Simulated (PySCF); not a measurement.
# C3H4O2 (SMILES COC=C=O) at 5 levels

We compute a comparison of 5 runs (HF/STO-3G, BLYP/def2-SVP, BLYP/6-31+G*, BP86/def2-SVPD, wB97X/aug-cc-pVDZ) of C3H4O2. 

The results are computed with PySCF 2.14.0.

### 1 Starting point

The species is C3H4O2 (9 atoms), meant as a singlet with charge 0. SMILES: `COC=C=O`. Geometry: relaxed at GFN2-xTB. This is one conformer, not always the lowest.

Bond lengths: C1–O2 1.411 Å, O2–C3 1.385 Å, C3–C4 1.301 Å, C4–O5 1.164 Å, C1–H6 1.088 Å, C1–H7 1.096 Å, C1–H8 1.095 Å, C3–H9 1.086 Å. Some angles: C1–O2–C3 113.5°, O2–C3–C4 124.0°, C3–C4–O5 175.3°, O2–C1–H6 106.0°, O2–C1–H7 111.2°, O2–C1–H8 111.6°, O2–C3–H9 117.5°, C4–C3–H9 118.4°, H6–C1–H7 109.5°, H6–C1–H8 109.5°.

### 2 Energy and forces at HF/STO-3G (run 1)

The input, calc.py:

```python
# COC=C=O
import pyscf.grad
from pyscf import gto

mol = gto.Mole()
mol.atom = [
    ('C', (-0.443940, -0.894830, -0.978330)),
    ('O', (0.458070, 0.151210, -0.690700)),
    ('C', (0.575840, 0.423830, 0.661900)),
    ('C', (0.349080, 1.590460, 1.191730)),
    ('O', (0.229930, 2.625590, 1.711680)),
    ('H', (-0.399780, -1.040780, -2.055940)),
    ('H', (-0.151150, -1.821820, -0.471880)),
    ('H', (-1.467600, -0.636440, -0.686050)),
    ('H', (0.849540, -0.397220, 1.317590)),
]
mol.charge = 0
mol.basis = 'sto-3g'
mol.verbose = 3
mol.max_memory = 1860
mol.build()

mf = mol.RHF()
mf.conv_tol = 1e-10
mf.kernel()
if not mf.converged:
    mf = mf.newton().run(mf.mo_coeff, mf.mo_occ)

energy = mf.e_tot
print(f'total energy: {energy:.8f} hartree')
grad = mf.Gradients().kernel()
dip = mf.dip_moment()
pop, q = mf.mulliken_pop()
```

Launch:

```bash
$ OMP_NUM_THREADS=1 python calc.py
```

Standard output:

```text
converged SCF energy = -262.128892251637
total energy: -262.12889225 hartree
--------------- RHF gradients ---------------
         x                y                z
0 C     0.0123676540     0.0118997604    -0.0066413755
1 O    -0.0209965188    -0.0239824466     0.0283230428
2 C     0.0028723712     0.0180914279    -0.0225837535
3 C    -0.0055370917     0.0396858405     0.0205118809
4 O     0.0065286108    -0.0499101735    -0.0235330689
5 H     0.0023681188     0.0031611999     0.0030041267
6 H     0.0029483834     0.0011392046     0.0018736522
7 H     0.0012408443     0.0032898254     0.0012789358
8 H    -0.0017923719    -0.0033746387    -0.0022334407
----------------------------------------------
Dipole moment(X, Y, Z, Debye): -0.74432, -1.47988,  0.36168
 ** Mulliken pop  **
pop of  0 C 1s            1.99234
pop of  0 C 2s            1.17870
pop of  0 C 2px           0.93830
pop of  0 C 2py           0.90679
pop of  0 C 2pz           1.03497
pop of  1 O 1s            1.99752
pop of  1 O 2s            1.80470
pop of  1 O 2px           1.63431
pop of  1 O 2py           1.54698
pop of  1 O 2pz           1.25306
pop of  2 C 1s            1.99254
pop of  2 C 2s            1.05688
pop of  2 C 2px           1.24847
pop of  2 C 2py           0.92741
pop of  2 C 2pz           0.82295
pop of  3 C 1s            1.99500
pop of  3 C 2s            1.05167
pop of  3 C 2px           0.97946
pop of  3 C 2py           0.90935
pop of  3 C 2pz           0.82159
pop of  4 O 1s            1.99787
pop of  4 O 2s            1.85528
pop of  4 O 2px           1.71377
pop of  4 O 2py           1.33760
pop of  4 O 2pz           1.27344
pop of  5 H 1s            0.92328
pop of  6 H 1s            0.93986
pop of  7 H 1s            0.93927
pop of  8 H 1s            0.92664
 ** Mulliken atomic charges  **
charge of    0C =     -0.05110
charge of    1O =     -0.23656
charge of    2C =     -0.04825
charge of    3C =      0.24293
charge of    4O =     -0.17796
charge of    5H =      0.07672
charge of    6H =      0.06014
charge of    7H =      0.06073
charge of    8H =      0.07336
```

It took 3.3 s on 1 thread of Intel Xeon at 2.50GHz (Skylake/Cascade Lake), shared host; peak memory 0.12 GiB.

### 3 Energy and forces at BLYP/def2-SVP (run 2)

The input, geometry.xyz:

```xyz
9
C3H4O2
C     -0.443940    -0.894830    -0.978330
O      0.458070     0.151210    -0.690700
C      0.575840     0.423830     0.661900
C      0.349080     1.590460     1.191730
O      0.229930     2.625590     1.711680
H     -0.399780    -1.040780    -2.055940
H     -0.151150    -1.821820    -0.471880
H     -1.467600    -0.636440    -0.686050
H      0.849540    -0.397220     1.317590
```

The input, run.py:

```python
import pyscf.grad
from pyscf import gto, dft

mol = gto.M(
    atom='geometry.xyz',
    spin=0,
    max_memory=1860,
    basis='def2-svp',
    verbose=3,
)

mf = dft.RKS(mol, xc='blyp')
mf.conv_tol = 1e-10
mf.grids.level = 5
mf.kernel()
if not mf.converged:
    mf = mf.newton().run(mf.mo_coeff, mf.mo_occ)

e_final = mf.e_tot
print(f'total energy: {e_final:.8f} hartree')
grad = mf.Gradients().kernel()
mf.analyze()
```

Launch:

```bash
$ OMP_NUM_THREADS=1 python run.py
```

Standard output:

```text
converged SCF energy = -266.827157423198
[... 11 lines left out ...]
MO #2   energy= -18.8047166243796  occ= 2
[... 7 lines left out ...]
MO #10  energy= -0.48598078195655  occ= 2
[... 7 lines left out ...]
MO #18  energy= -0.245980042586781 occ= 2
[... 7 lines left out ...]
MO #26  energy= 0.113097548602509  occ= 0
[... 7 lines left out ...]
MO #34  energy= 0.451328952410372  occ= 0
[... 7 lines left out ...]
MO #42  energy= 0.626114178411532  occ= 0
[... 7 lines left out ...]
MO #50  energy= 1.06323258861396   occ= 0
[... 7 lines left out ...]
MO #58  energy= 1.5070762105558    occ= 0
[... 7 lines left out ...]
MO #66  energy= 1.80439261040707   occ= 0
[... 7 lines left out ...]
MO #74  energy= 2.28197974292454   occ= 0
[... 7 lines left out ...]
MO #82  energy= 2.81794257774319   occ= 0
[... 7 lines left out ...]
MO #90  energy= 3.64869031002302   occ= 0
[... 10 lines left out ...]
Dipole moment(X, Y, Z, Debye): -0.68840, -1.96631, -0.08440
```

Wall time 57 s (1 thread of Intel Xeon at 2.50GHz (Skylake/Cascade Lake), shared host); peak memory 0.91 GiB.

### 4 Energy and forces at BLYP/6-31+G(d) (spherical functions) (run 3)

The input, run.py:

```python
import pyscf.grad
from pyscf import gto, dft

system = gto.M(
    atom='''
C       -0.443940      -0.894830      -0.978330
O        0.458070       0.151210      -0.690700
C        0.575840       0.423830       0.661900
C        0.349080       1.590460       1.191730
O        0.229930       2.625590       1.711680
H       -0.399780      -1.040780      -2.055940
H       -0.151150      -1.821820      -0.471880
H       -1.467600      -0.636440      -0.686050
H        0.849540      -0.397220       1.317590
''',
    spin=0,
    basis='6-31+g*',
    max_memory=1860,
    verbose=3,
)

mf = dft.RKS(system, xc='blyp')
mf.grids.level = 5
mf.conv_tol = 1e-10
mf.kernel()
if not mf.converged:
    mf = mf.newton().run(mf.mo_coeff, mf.mo_occ)

e_tot = mf.e_tot
print('E = %.10f Eh' % e_tot)
grad = mf.Gradients().kernel()
dip = mf.dip_moment()
pop, q = mf.mulliken_pop()
```

Launch:

```bash
$ OMP_NUM_THREADS=1 python run.py
```

Standard output:

```text
converged SCF energy = -267.033409237294
[... 9 lines left out ...]
Dipole moment(X, Y, Z, Debye): -0.72555, -2.30002, -0.11803
[... 69 lines left out ...]
pop of  3 C 3dyz          0.01621
pop of  3 C 3dz^2         0.01020
pop of  3 C 3dxz          0.00747
pop of  3 C 3dx2-y2       0.01546
pop of  4 O 1s            1.99755
pop of  4 O 2s            0.93193
pop of  4 O 3s            1.01248
pop of  4 O 4s            0.07486
pop of  4 O 2px           1.05027
pop of  4 O 2py           0.94316
pop of  4 O 2pz           0.87462
pop of  4 O 3px           0.56369
pop of  4 O 3py           0.35508
pop of  4 O 3pz           0.45635
pop of  4 O 4px           0.03270
pop of  4 O 4py           0.00097
pop of  4 O 4pz           0.02168
pop of  4 O 3dxy          0.00848
pop of  4 O 3dyz          0.00803
pop of  4 O 3dz^2         0.00584
pop of  4 O 3dxz          0.00217
pop of  4 O 3dx2-y2       0.00601
pop of  5 H 1s            0.53729
pop of  5 H 2s            0.26657
pop of  6 H 1s            0.53877
pop of  6 H 2s            0.28423
pop of  7 H 1s            0.53736
pop of  7 H 2s            0.27194
pop of  8 H 1s            0.52447
pop of  8 H 2s            0.28452
 ** Mulliken atomic charges  **
charge of    0C =     -0.33835
charge of    1O =     -0.31526
charge of    2C =     -0.20799
charge of    3C =      0.45261
charge of    4O =     -0.34587
charge of    5H =      0.19614
charge of    6H =      0.17700
charge of    7H =      0.19071
charge of    8H =      0.19102
```

It took 70 s on 1 thread of Intel Xeon at 2.50GHz (Skylake/Cascade Lake), shared host; peak memory 0.99 GiB.

Run 4 isn't shown in full; the table further down has it.

### 5 Energy and forces at wB97X/aug-cc-pVDZ (run 5)

The input, calc.py:

```python
import pyscf.grad
from pyscf import gto, dft

mol = gto.M(
    atom=[
    ('C', (-0.443940, -0.894830, -0.978330)),
    ('O', (0.458070, 0.151210, -0.690700)),
    ('C', (0.575840, 0.423830, 0.661900)),
    ('C', (0.349080, 1.590460, 1.191730)),
    ('O', (0.229930, 2.625590, 1.711680)),
    ('H', (-0.399780, -1.040780, -2.055940)),
    ('H', (-0.151150, -1.821820, -0.471880)),
    ('H', (-1.467600, -0.636440, -0.686050)),
    ('H', (0.849540, -0.397220, 1.317590)),
],
    verbose=4,
    basis='aug-cc-pvdz',
    max_memory=1860,
)

calc0 = dft.RKS(mol)
calc0.xc = 'wb97x'
calc0.grids.level = 5
calc0.conv_tol = 1e-10
calc0.kernel()
if not calc0.converged:
    calc0 = calc0.newton().run(calc0.mo_coeff, calc0.mo_occ)

energy = calc0.e_tot
print('E(%s) = %.9f' % ('WB97X', energy))
grad = calc0.Gradients().kernel()
calc0.analyze()
```

Launch:

```bash
$ OMP_NUM_THREADS=1 python calc.py
```

Standard output:

```text
PySCF version 2.14.0

[... 101 lines left out ...]
One-electron Energy =                 -673.167541231543282
[... 15 lines left out ...]
MO #11  energy= -0.635208083099333 occ= 2
[... 13 lines left out ...]
MO #25  energy= 0.0947118653744927 occ= 0
[... 13 lines left out ...]
MO #39  energy= 0.246188604671652  occ= 0
[... 13 lines left out ...]
MO #53  energy= 0.417729376227156  occ= 0
[... 13 lines left out ...]
MO #67  energy= 0.609369810613798  occ= 0
[... 13 lines left out ...]
MO #81  energy= 0.891484887594246  occ= 0
[... 13 lines left out ...]
MO #95  energy= 1.20058165640285   occ= 0
[... 13 lines left out ...]
MO #109 energy= 1.64210774315108   occ= 0
[... 13 lines left out ...]
MO #123 energy= 2.08326669251923   occ= 0
[... 13 lines left out ...]
MO #137 energy= 2.76005507433288   occ= 0
[... 13 lines left out ...]
MO #151 energy= 3.89712665664685   occ= 0
[... 124 lines left out ...]
pop of  5 H 3py           0.00089
pop of  5 H 3pz           0.00020
pop of  6 H 1s            0.89927
pop of  6 H 2s            0.00434
pop of  6 H 3s            0.00179
pop of  6 H 2px           0.00035
pop of  6 H 2py           0.00160
pop of  6 H 2pz           0.00033
pop of  6 H 3px           0.00065
pop of  6 H 3py           0.00049
pop of  6 H 3pz           0.00063
pop of  7 H 1s            0.89392
pop of  7 H 2s            0.00461
pop of  7 H 3s            0.00178
pop of  7 H 2px           0.00170
pop of  7 H 2py           0.00046
pop of  7 H 2pz           0.00036
pop of  7 H 3px           0.00042
pop of  7 H 3py           0.00078
pop of  7 H 3pz           0.00082
pop of  8 H 1s            0.85722
pop of  8 H 2s            0.00429
pop of  8 H 3s            0.00279
pop of  8 H 2px           0.00170
pop of  8 H 2py           0.00150
pop of  8 H 2pz           0.00137
pop of  8 H 3px           0.00072
pop of  8 H 3py           0.00079
pop of  8 H 3pz           0.00080
 ** Mulliken atomic charges  **
charge of    0C =     -0.09093
charge of    1O =     -0.35053
charge of    2C =     -0.13069
charge of    3C =      0.41129
charge of    4O =     -0.27721
charge of    5H =      0.12356
charge of    6H =      0.09056
charge of    7H =      0.09514
charge of    8H =      0.12881
Dipole moment(X, Y, Z, Debye): -0.71362, -2.32225, -0.14935
```

Run time: 5.5 min. Hardware: 1 thread of Intel Xeon at 2.50GHz (Skylake/Cascade Lake), shared host; peak memory 1.8 GiB.

### 6 All runs side by side

```tsv
run	level	integration grid	energy (Eh)	dipole moment (D)	HOMO energy (eV)	LUMO energy (eV)	wall time
1	HF/STO-3G	–	-262.128892	1.70	-6.75	6.83	3.3 s
2	BLYP/def2-SVP	5	-266.827157	2.09	-4.85	-2.34	57 s
3	BLYP/6-31+G* (spherical functions)	5	-267.033409	2.41	-5.13	-2.62	70 s
4	BP86/def2-SVPD	5	-266.921046	2.30	-5.42	-2.88	1.9 min
5	wB97X/aug-cc-pVDZ	5	-267.060967	2.43	-8.88	0.67	5.5 min
```

### 7 Results

| quantity | value |
| --- | --- |
| run 5: total energy | -267.06097 Eh |
| run 5: dipole moment | 2.43 D |
| run 5: HOMO energy | -8.88 eV |
| run 5: LUMO energy | 0.67 eV |
| run 5: HOMO–LUMO gap | 9.56 eV |
| run 5: largest force on an atom | 1.918 eV/Å |

**Reading.** The dipole moment (its size) runs from 1.70 D (HF/STO-3G) to 2.43 D (wB97X/aug-cc-pVDZ). The two ends differ in method and basis. The HOMO–LUMO gap runs from 2.50 eV (BLYP/6-31+G*) to 13.58 eV (HF/STO-3G). Totals of different functionals can't be ranked against each other. In run 1 the basis is minimal, so the values are rough. All runs together took 9.5 min, the longest 5.5 min.
